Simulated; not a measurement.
# C2H6O3: geometry and frequencies at several levels, part 3 of 4

Wanted for C2H6O3: geometry and frequencies at several levels.

Gaussian bases.

## Step 5: Relaxation, HF/6-31G*

File input.yaml:

```yaml
crystal:
  periodic: [false, false, false]
  atoms:
    - { symbol: O, position_ang: [0.00016991, -1.41480971, 1.63816473] }
    - { symbol: O, position_ang: [-0.86728191, -0.81387829, -0.89561437] }
    - { symbol: C, position_ang: [-0.20255168, 0.10400506, -1.35524845] }
    - { symbol: C, position_ang: [0.65322757, 1.06879669, -0.56998652] }
    - { symbol: O, position_ang: [0.51111904, 1.10052644, 0.80099588] }
    - { symbol: H, position_ang: [-0.68908301, -1.20235072, 2.29526747] }
    - { symbol: H, position_ang: [-0.49827874, -1.39873164, 0.78083525] }
    - { symbol: H, position_ang: [-0.15552247, 0.26474619, -2.47568036] }
    - { symbol: H, position_ang: [1.69912346, 0.8373636, -0.93942659] }
    - { symbol: H, position_ang: [0.45304471, 2.08238388, -0.99719457] }
    - { symbol: H, position_ang: [0.49524313, 0.1663185, 1.16265752] }
basis:
  gaussian: { orbitals: "6-31G*" }
hamiltonian:
  xc: hf
relax:
  f_tol: 0.002
  max_steps: 150
```

Run with:

```
$ dft run input.yaml --threads 4 --pin off --max-ram 10240MiB --backend cpu --events-out ev --progress --plain --runs-dir out
```

Output:

```text
Warning: RAYON_NUM_THREADS=4 ignored (pool sized by the plan → 4); use --threads N
The last accepted step is kept in <dir> (removed where the run ends without a failure and the disk answers)
Engine: dft, x86_64-unknown-linux-gnu
Functional definition: HF
  exchange = exact_x
  correlation = 0
939 factors; integrals over basis functions are off by at most 4.3e-4 eV
mean field evaluation 1: about -8261.3141 eV, gradient 4.8e1 eV
mean field evaluation 2: about -8261.3857 eV, gradient 4.9e1 eV
mean field evaluation 4: about -8266.0443 eV, gradient 4.8e0 eV
mean field evaluation 8: about -8266.1252 eV, gradient 5.0e-1 eV
mean field -8266.12744880 eV, -303.7745807609 hartree, gradient 1.3e-5 eV, S^2 0.000000; 0 other end points of the search recorded, 0 dependent functions left out
the calculation of the forces begins
reference -8266.12744880 eV, -303.7745807609 hartree; 21, 21 occupied and 66, 66 virtual orbitals, 939 factors
relax step   1: F+E_penalty+E_count = -8266.12744880 eV  Δ(F+E_penalty+E_count) = +0.000e0 eV  max|allowed force component| = 2.199e0 eV/Å  Δτ_max = 0.0000 Å  (40 SCF iters, accepted)
these checks for a lower state are left out or cut short: starts, cluster_reference, orbital_swaps, neighbouring_geometries, increment
939 factors; integrals over basis functions are off by at most 3.9e-4 eV
mean field evaluation 16: about -8266.3774 eV, gradient 3.9e-1 eV
mean field -8266.37783645 eV, -303.7837823375 hartree, gradient 1.9e-5 eV, S^2 0.000000; 0 other end points of the search recorded, 0 dependent functions left out
the calculation of the forces begins
reference -8266.37783645 eV, -303.7837823375 hartree; 21, 21 occupied and 66, 66 virtual orbitals, 939 factors
relax step   2: F+E_penalty+E_count = -8266.37783645 eV  Δ(F+E_penalty+E_count) = -2.504e-1 eV  max|allowed force component| = 1.225e0 eV/Å  Δτ_max = 0.1051 Å  (36 SCF iters, accepted)
these checks for a lower state are left out or cut short: starts, cluster_reference, orbital_swaps, neighbouring_geometries, increment
939 factors; integrals over basis functions are off by at most 3.6e-4 eV
mean field -8266.42414699 eV, -303.7854842184 hartree, gradient 2.1e-5 eV, S^2 0.000000; 0 other end points of the search recorded, 0 dependent functions left out
the calculation of the forces begins
reference -8266.42414699 eV, -303.7854842184 hartree; 21, 21 occupied and 66, 66 virtual orbitals, 939 factors
relax step   3: F+E_penalty+E_count = -8266.42414699 eV  Δ(F+E_penalty+E_count) = -4.631e-2 eV  max|allowed force component| = 8.790e-1 eV/Å  Δτ_max = 0.1113 Å  (37 SCF iters, accepted)
these checks for a lower state are left out or cut short: starts, cluster_reference, orbital_swaps, neighbouring_geometries, increment
939 factors; integrals over basis functions are off by at most 3.7e-4 eV
mean field evaluation 32: about -8266.4391 eV, gradient 1.5e-3 eV
mean field -8266.43914504 eV, -303.7860353866 hartree, gradient 1.8e-5 eV, S^2 0.000000; 0 other end points of the search recorded, 0 dependent functions left out
the calculation of the forces begins
reference -8266.43914504 eV, -303.7860353866 hartree; 21, 21 occupied and 66, 66 virtual orbitals, 939 factors
relax step   4: F+E_penalty+E_count = -8266.43914504 eV  Δ(F+E_penalty+E_count) = -1.500e-2 eV  max|allowed force component| = 4.321e-1 eV/Å  Δτ_max = 0.0478 Å  (37 SCF iters, accepted)
these checks for a lower state are left out or cut short: starts, cluster_reference, orbital_swaps, neighbouring_geometries, increment
939 factors; integrals over basis functions are off by at most 3.6e-4 eV
mean field -8266.44543931 eV, -303.7862666968 hartree, gradient 2.4e-5 eV, S^2 0.000000; 0 other end points of the search recorded, 0 dependent functions left out
the calculation of the forces begins
reference -8266.44543931 eV, -303.7862666968 hartree; 21, 21 occupied and 66, 66 virtual orbitals, 939 factors
relax step   5: F+E_penalty+E_count = -8266.44543931 eV  Δ(F+E_penalty+E_count) = -6.294e-3 eV  max|allowed force component| = 2.313e-1 eV/Å  Δτ_max = 0.0703 Å  (35 SCF iters, accepted)
these checks for a lower state are left out or cut short: starts, cluster_reference, orbital_swaps, neighbouring_geometries, increment
939 factors; integrals over basis functions are off by at most 3.7e-4 eV
mean field -8266.44934303 eV, -303.7864101556 hartree, gradient 2.0e-5 eV, S^2 0.000000; 0 other end points of the search recorded, 0 dependent functions left out
the calculation of the forces begins
reference -8266.44934303 eV, -303.7864101556 hartree; 21, 21 occupied and 66, 66 virtual orbitals, 939 factors
relax step   6: F+E_penalty+E_count = -8266.44934303 eV  Δ(F+E_penalty+E_count) = -3.904e-3 eV  max|allowed force component| = 1.724e-1 eV/Å  Δτ_max = 0.0544 Å  (37 SCF iters, accepted)
these checks for a lower state are left out or cut short: starts, cluster_reference, orbital_swaps, neighbouring_geometries, increment
939 factors; integrals over basis functions are off by at most 3.7e-4 eV
mean field -8266.45031174 eV, -303.7864457552 hartree, gradient 1.8e-5 eV, S^2 0.000000; 0 other end points of the search recorded, 0 dependent functions left out
the calculation of the forces begins
reference -8266.45031174 eV, -303.7864457552 hartree; 21, 21 occupied and 66, 66 virtual orbitals, 939 factors
relax step   7: F+E_penalty+E_count = -8266.45031174 eV  Δ(F+E_penalty+E_count) = -9.687e-4 eV  max|allowed force component| = 7.014e-2 eV/Å  Δτ_max = 0.0325 Å  (37 SCF iters, accepted)
these checks for a lower state are left out or cut short: starts, cluster_reference, orbital_swaps, neighbouring_geometries, increment
939 factors; integrals over basis functions are off by at most 3.7e-4 eV
mean field -8266.45095960 eV, -303.7864695637 hartree, gradient 1.8e-5 eV, S^2 0.000000; 0 other end points of the search recorded, 0 dependent functions left out
the calculation of the forces begins
reference -8266.45095960 eV, -303.7864695637 hartree; 21, 21 occupied and 66, 66 virtual orbitals, 939 factors
relax step   8: F+E_penalty+E_count = -8266.45095960 eV  Δ(F+E_penalty+E_count) = -6.479e-4 eV  max|allowed force component| = 4.175e-2 eV/Å  Δτ_max = 0.0364 Å  (37 SCF iters, accepted)
these checks for a lower state are left out or cut short: starts, cluster_reference, orbital_swaps, neighbouring_geometries, increment
939 factors; integrals over basis functions are off by at most 3.7e-4 eV
mean field evaluation 64: about -8266.3535 eV, gradient 8.1e-3 eV
mean field -8266.45135105 eV, -303.7864839493 hartree, gradient 1.8e-5 eV, S^2 0.000000; 0 other end points of the search recorded, 0 dependent functions left out
the calculation of the forces begins
reference -8266.45135105 eV, -303.7864839493 hartree; 21, 21 occupied and 66, 66 virtual orbitals, 939 factors
relax step   9: F+E_penalty+E_count = -8266.45135105 eV  Δ(F+E_penalty+E_count) = -3.915e-4 eV  max|allowed force component| = 5.961e-2 eV/Å  Δτ_max = 0.0291 Å  (37 SCF iters, accepted)
these checks for a lower state are left out or cut short: starts, cluster_reference, orbital_swaps, neighbouring_geometries, increment
939 factors; integrals over basis functions are off by at most 3.6e-4 eV
mean field -8266.45162716 eV, -303.7864940959 hartree, gradient 2.4e-5 eV, S^2 0.000000; 0 other end points of the search recorded, 0 dependent functions left out
the calculation of the forces begins
reference -8266.45162716 eV, -303.7864940959 hartree; 21, 21 occupied and 66, 66 virtual orbitals, 939 factors
relax step  10: F+E_penalty+E_count = -8266.45162716 eV  Δ(F+E_penalty+E_count) = -2.761e-4 eV  max|allowed force component| = 2.972e-2 eV/Å  Δτ_max = 0.0175 Å  (37 SCF iters, accepted)
these checks for a lower state are left out or cut short: starts, cluster_reference, orbital_swaps, neighbouring_geometries, increment
939 factors; integrals over basis functions are off by at most 3.6e-4 eV
mean field -8266.45174646 eV, -303.7864984802 hartree, gradient 2.2e-5 eV, S^2 0.000000; 0 other end points of the search recorded, 0 dependent functions left out
the calculation of the forces begins
reference -8266.45174646 eV, -303.7864984802 hartree; 21, 21 occupied and 66, 66 virtual orbitals, 939 factors
relax step  11: F+E_penalty+E_count = -8266.45174646 eV  Δ(F+E_penalty+E_count) = -1.193e-4 eV  max|allowed force component| = 1.436e-2 eV/Å  Δτ_max = 0.0136 Å  (37 SCF iters, accepted)
these checks for a lower state are left out or cut short: starts, cluster_reference, orbital_swaps, neighbouring_geometries, increment
939 factors; integrals over basis functions are off by at most 3.6e-4 eV
mean field -8266.45178260 eV, -303.7864998083 hartree, gradient 1.4e-5 eV, S^2 0.000000; 0 other end points of the search recorded, 0 dependent functions left out
the calculation of the forces begins
reference -8266.45178260 eV, -303.7864998083 hartree; 21, 21 occupied and 66, 66 virtual orbitals, 939 factors
relax step  12: F+E_penalty+E_count = -8266.45178260 eV  Δ(F+E_penalty+E_count) = -3.614e-5 eV  max|allowed force component| = 1.312e-2 eV/Å  Δτ_max = 0.0078 Å  (29 SCF iters, accepted)
these checks for a lower state are left out or cut short: starts, cluster_reference, orbital_swaps, neighbouring_geometries, increment
939 factors; integrals over basis functions are off by at most 3.6e-4 eV
mean field -8266.45175617 eV, -303.7864988372 hartree, gradient 1.2e-5 eV, S^2 0.000000; 0 other end points of the search recorded, 0 dependent functions left out
the calculation of the forces begins
reference -8266.45175617 eV, -303.7864988372 hartree; 21, 21 occupied and 66, 66 virtual orbitals, 939 factors
relax step  13: F+E_penalty+E_count = -8266.45175617 eV  Δ(F+E_penalty+E_count) = +2.643e-5 eV  max|allowed force component| = 2.973e-2 eV/Å  Δτ_max = 0.0032 Å  (29 SCF iters, rejected (line search))
these checks for a lower state are left out or cut short: starts, cluster_reference, orbital_swaps, neighbouring_geometries, increment
939 factors; integrals over basis functions are off by at most 3.6e-4 eV
mean field evaluation 96: about -8266.3536 eV, gradient 4.0e-1 eV
mean field -8266.45180123 eV, -303.7865004931 hartree, gradient 2.0e-5 eV, S^2 0.000000; 0 other end points of the search recorded, 0 dependent functions left out
the calculation of the forces begins
reference -8266.45180123 eV, -303.7865004931 hartree; 21, 21 occupied and 66, 66 virtual orbitals, 939 factors
relax step  14: F+E_penalty+E_count = -8266.45180123 eV  Δ(F+E_penalty+E_count) = -1.863e-5 eV  max|allowed force component| = 2.939e-3 eV/Å  Δτ_max = 0.0015 Å  (29 SCF iters, accepted)
these checks for a lower state are left out or cut short: starts, cluster_reference, orbital_swaps, neighbouring_geometries, increment
939 factors; integrals over basis functions are off by at most 3.6e-4 eV
mean field -8266.45179932 eV, -303.7865004227 hartree, gradient 1.3e-5 eV, S^2 0.000000; 0 other end points of the search recorded, 0 dependent functions left out
the calculation of the forces begins
reference -8266.45179932 eV, -303.7865004227 hartree; 21, 21 occupied and 66, 66 virtual orbitals, 939 factors
relax step  15: F+E_penalty+E_count = -8266.45179932 eV  Δ(F+E_penalty+E_count) = +1.914e-6 eV  max|allowed force component| = 1.503e-2 eV/Å  Δτ_max = 0.0021 Å  (30 SCF iters, rejected (line search))
these checks for a lower state are left out or cut short: starts, cluster_reference, orbital_swaps, neighbouring_geometries, increment
939 factors; integrals over basis functions are off by at most 3.6e-4 eV
mean field -8266.45180536 eV, -303.7865006447 hartree, gradient 8.1e-5 eV, S^2 0.000000; 0 other end points of the search recorded, 0 dependent functions left out
the calculation of the forces begins
reference -8266.45180536 eV, -303.7865006447 hartree; 21, 21 occupied and 66, 66 virtual orbitals, 939 factors
relax step  16: F+E_penalty+E_count = -8266.45180536 eV  Δ(F+E_penalty+E_count) = -4.126e-6 eV  max|allowed force component| = 2.126e-3 eV/Å  Δτ_max = 0.0010 Å  (25 SCF iters, accepted)
these checks for a lower state are left out or cut short: starts, cluster_reference, orbital_swaps, neighbouring_geometries, increment
939 factors; integrals over basis functions are off by at most 3.6e-4 eV
mean field -8266.45180571 eV, -303.7865006575 hartree, gradient 1.4e-5 eV, S^2 0.000000; 0 other end points of the search recorded, 0 dependent functions left out
the calculation of the forces begins
reference -8266.45180571 eV, -303.7865006575 hartree; 21, 21 occupied and 66, 66 virtual orbitals, 939 factors
relax step  17: F+E_penalty+E_count = -8266.45180571 eV  Δ(F+E_penalty+E_count) = -3.488e-7 eV  max|allowed force component| = 5.046e-3 eV/Å  Δτ_max = 0.0021 Å  (29 SCF iters, accepted)
these checks for a lower state are left out or cut short: starts, cluster_reference, orbital_swaps, neighbouring_geometries, increment
939 factors; integrals over basis functions are off by at most 3.6e-4 eV
mean field -8266.45180928 eV, -303.7865007889 hartree, gradient 4.7e-5 eV, S^2 0.000000; 0 other end points of the search recorded, 0 dependent functions left out
the calculation of the forces begins
reference -8266.45180928 eV, -303.7865007889 hartree; 21, 21 occupied and 66, 66 virtual orbitals, 939 factors
relax step  18: F+E_penalty+E_count = -8266.45180928 eV  Δ(F+E_penalty+E_count) = -3.575e-6 eV  max|allowed force component| = 3.224e-3 eV/Å  Δτ_max = 0.0008 Å  (24 SCF iters, accepted)
these checks for a lower state are left out or cut short: starts, cluster_reference, orbital_swaps, neighbouring_geometries, increment
939 factors; integrals over basis functions are off by at most 3.6e-4 eV
mean field -8266.45180987 eV, -303.7865008106 hartree, gradient 4.5e-5 eV, S^2 0.000000; 0 other end points of the search recorded, 0 dependent functions left out
the calculation of the forces begins
reference -8266.45180987 eV, -303.7865008106 hartree; 21, 21 occupied and 66, 66 virtual orbitals, 939 factors
relax step  19: F+E_penalty+E_count = -8266.45180987 eV  Δ(F+E_penalty+E_count) = -5.913e-7 eV  max|allowed force component| = 9.822e-4 eV/Å  Δτ_max = 0.0012 Å  (25 SCF iters, accepted)
939 factors; integrals over basis functions are off by at most 3.6e-4 eV
mean field evaluation 128: about -8261.6364 eV, gradient 4.9e1 eV
mean field -8266.45180987 eV, -303.7865008106 hartree, gradient 4.5e-5 eV, S^2 0.000000; 1 other end points of the search recorded, 0 dependent functions left out
the calculation of the forces begins
reference -8266.45180987 eV, -303.7865008106 hartree; 21, 21 occupied and 66, 66 virtual orbitals, 939 factors
Total energy: -8266.45180987 eV, -303.7865008106 hartree
Atom 0 at     0.003519    -1.480376     1.679099 Å, force    -0.000161     0.000032    -0.000151 eV/Å
Atom 1 at    -0.952330    -0.631450    -0.934671 Å, force     0.000122     0.000218    -0.000263 eV/Å
Atom 2 at    -0.206405     0.160138    -1.418991 Å, force    -0.000861    -0.000156    -0.000982 eV/Å
Atom 3 at     0.682958     1.102552    -0.643768 Å, force    -0.000203     0.000463     0.000880 eV/Å
Atom 4 at     0.386615     1.200395     0.698237 Å, force     0.000024     0.000267    -0.000703 eV/Å
Atom 5 at    -0.555051    -1.490803     2.444891 Å, force    -0.000237    -0.000047     0.000176 eV/Å
Atom 6 at    -0.579130    -1.513716     0.926446 Å, force     0.000623     0.000180     0.000373 eV/Å
Atom 7 at    -0.105293     0.228612    -2.507202 Å, force     0.000123    -0.000053     0.000793 eV/Å
Atom 8 at     1.712050     0.785412    -0.833262 Å, force     0.000505     0.000088    -0.000165 eV/Å
Atom 9 at     0.582903     2.089998    -1.082903 Å, force     0.000109    -0.000128    -0.000201 eV/Å
Atom 10 at     0.429373     0.343607     1.116893 Å, force    -0.000044    -0.000865     0.000243 eV/Å
Dipole moment:     0.023757     0.036230    -0.307240 e Å
```

Run time: 11 s. Hardware: 4 threads of Intel Xeon Platinum 8375C at 2.90GHz (Ice Lake), shared host; peak memory 0.17 GiB.

Step by step:

| step | energy from step 1 (eV) | largest force component (eV/Å) |
| --- | --- | --- |
| 1 | 0.0000 | 2.1989 |
| 2 | -0.2504 | 1.2245 |
| 3 | -0.2967 | 0.8790 |
| 4 | -0.3117 | 0.4321 |
| 5 | -0.3180 | 0.2313 |
| 6 | -0.3219 | 0.1724 |
| 7 | -0.3229 | 0.0701 |
| 8 | -0.3235 | 0.0418 |
| 9 | -0.3239 | 0.0596 |
| 10 | -0.3242 | 0.0297 |
| 11 | -0.3243 | 0.0144 |
| 12 | -0.3243 | 0.0131 |
| 13 | -0.3243 | 0.0297 |
| 14 | -0.3244 | 0.0029 |
| 15 | -0.3244 | 0.0150 |
| 16 | -0.3244 | 0.0021 |
| 17 | -0.3244 | 0.0050 |
| 18 | -0.3244 | 0.0032 |
| 19 | -0.3244 | 0.0010 |

Step 1 is the start. Steps 13, 15 were tried and not accepted.

Before: Bond lengths: O2–C3 1.223 Å, C3–C4 1.510 Å, C4–O5 1.379 Å, O1–H6 0.976 Å, O1–H7 0.992 Å, C3–H8 1.133 Å, C4–H9 1.133 Å, C4–H10 1.118 Å, O5–H11 1.002 Å. Angles: O2–C3–C4 126.3°, O2–C3–H8 120.1°, C4–C3–H8 113.6°, C3–C4–O5 118.3°, C3–C4–H9 102.9°, C3–C4–H10 106.2°, O5–C4–H9 115.1°, O5–C4–H10 109.9°, H9–C4–H10 103.1°, C4–O5–H11 109.8°, H6–O1–H7 102.9°.

After: Bond lengths: O2–C3 1.191 Å, C3–C4 1.510 Å, C4–O5 1.378 Å, O1–H6 0.948 Å, O1–H7 0.952 Å, C3–H8 1.095 Å, C4–H9 1.093 Å, C4–H10 1.085 Å, O5–H11 0.955 Å. Angles: O2–C3–C4 125.1°, O2–C3–H8 120.2°, C4–C3–H8 114.6°, C3–C4–O5 114.7°, C3–C4–H9 106.5°, C3–C4–H10 107.8°, O5–C4–H9 113.1°, O5–C4–H10 108.0°, H9–C4–H10 106.3°, C4–O5–H11 110.7°, H6–O1–H7 106.1°.

## Step 6: Frequencies, HF/6-31G*

File input.yaml:

```yaml
crystal:
  periodic: [false, false, false]
  atoms:
    - { symbol: O, position_ang: [0.00351882, -1.48037584, 1.67909917] }
    - { symbol: O, position_ang: [-0.95232976, -0.63144971, -0.93467117] }
    - { symbol: C, position_ang: [-0.20640494, 0.16013791, -1.41899103] }
    - { symbol: C, position_ang: [0.68295825, 1.10255212, -0.64376828] }
    - { symbol: O, position_ang: [0.38661526, 1.20039517, 0.6982375] }
    - { symbol: H, position_ang: [-0.55505064, -1.49080278, 2.44489106] }
    - { symbol: H, position_ang: [-0.57912993, -1.51371592, 0.92644645] }
    - { symbol: H, position_ang: [-0.10529323, 0.22861191, -2.50720165] }
    - { symbol: H, position_ang: [1.71204998, 0.78541198, -0.83326192] }
    - { symbol: H, position_ang: [0.58290324, 2.08999771, -1.08290321] }
    - { symbol: H, position_ang: [0.42937297, 0.34360743, 1.11689308] }
basis:
  gaussian: { orbitals: "6-31G*" }
hamiltonian:
  xc: hf
phonons: {}
```

Run with:

```
$ dft run input.yaml --threads 4 --pin off --max-ram 10240MiB --backend cpu --events-out ev --progress --plain --runs-dir out
```

Output, shortened:

```text
Warning: RAYON_NUM_THREADS=4 ignored (pool sized by the plan → 4); use --threads N
[...]
[... 1 set-up line as earlier in the session ...]
[...]
940 factors; integrals over basis functions are off by at most 3.6e-4 eV
[...]
mean field -8266.45186011 eV, -303.7865026568 hartree, gradient 2.3e-5 eV, S^2 0.000000; 0 other end points of the search recorded, 0 dependent functions left out
[...]
reference -8266.45186011 eV, -303.7865026568 hartree; 21, 21 occupied and 66, 66 virtual orbitals, 940 factors
[...]
Atom 9 at     0.582903     2.089998    -1.082903 Å, force     0.000111    -0.000128    -0.000200 eV/Å
Atom 10 at     0.429373     0.343607     1.116893 Å, force    -0.000056    -0.000875     0.000252 eV/Å
Dipole moment:     0.023758     0.036231    -0.307241 e Å
Vibrations: 76.51 160.71 170.55 198.99 251.48 304.14 356.89 435.91 746.09 779.10 851.34 932.54 1214.47 1272.06 1369.36 1526.07 1554.20 1592.17 1627.49 1833.94 2019.05 3142.18 3166.35 3248.98 3978.94 4035.35 4157.38 cm⁻¹, zero-point energy 2.541816 eV
```

Run time: 29 s. Hardware: 4 threads of Intel Xeon Platinum 8375C at 2.90GHz (Ice Lake), shared host; peak memory 0.17 GiB.

Harmonic frequencies (cm⁻¹; negative: imaginary): 77, 161, 171, 199, 251, 304, 357, 436, 746, 779, 851, 933, 1214, 1272, 1369, 1526, 1554, 1592, 1627, 1834, 2019, 3142, 3166, 3249, 3979, 4035, 4157.

(Part 3 of 4 ends here.)
